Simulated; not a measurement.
A run for the program: U-CCSD(T)/cc-pV(T+d)Z on HCl, a point of a bond scan (R = 1.923 Å). Files ending in .json are basis or fitting sets from the Basis Set Exchange.

Input:
```yaml
crystal:
  periodic: [false, false, false]
  atoms:
    - {symbol: Cl, position_ang: [-0.00000000, -0.00000000, -0.07122300]}
    - {symbol: H, position_ang: [0.00000000, 0.00000000, 1.85179806]}
basis:
  gaussian:
    orbitals: cc-pV_T+d_Z.json
correlation: {method: ccsd_t, electrons: outside_noble_gas}
scf: {omitted_lower_state_checks: [cluster_reference]}
magnetization: {spin_polarized: true, initial_magnetization: 0}
```

The head of its log:

```
WARN dft: RAYON_NUM_THREADS=1 ignored (pool sized by the plan → 1); use --threads N
Functional definition: HF
these checks for a lower state are left out or cut short: cluster_reference
integrals: 0.03 GiB planned
308 factors; integrals over basis functions are off by at most 6.8e-4 eV
mean field: 0.08 GiB planned
mean field evaluation 1: about -12516.1142 eV, gradient 1.0e1 eV
mean field evaluation 2: about -12516.1142 eV, gradient 1.0e1 eV
mean field evaluation 4: about -12517.2369 eV, gradient 1.3e0 eV
mean field evaluation 8: about -12517.2611 eV, gradient 3.7e-5 eV
mean field evaluation 16: about -12517.5735 eV, gradient 5.4e-2 eV
mean field evaluation 32: about -12506.3535 eV, gradient 1.7e1 eV
mean field -12517.57334557 eV, -460.0123357338 hartree, gradient 2.8e-6 eV, S^2 0.492044; 5 other end points of the search recorded, 0 dependent functions left out
5 core orbitals not correlated
reference -12517.57334557 eV, -460.0123357338 hartree; 4, 4 occupied and 44, 44 virtual orbitals, 308 factors
```

Problem. Predict the final total energy.

Solution. -460.2495 hartree (reference determinant -460.0123, T1 diagnostic 0.089). Its determinant has ⟨S²⟩ = 0.49, a mixture of spin states.
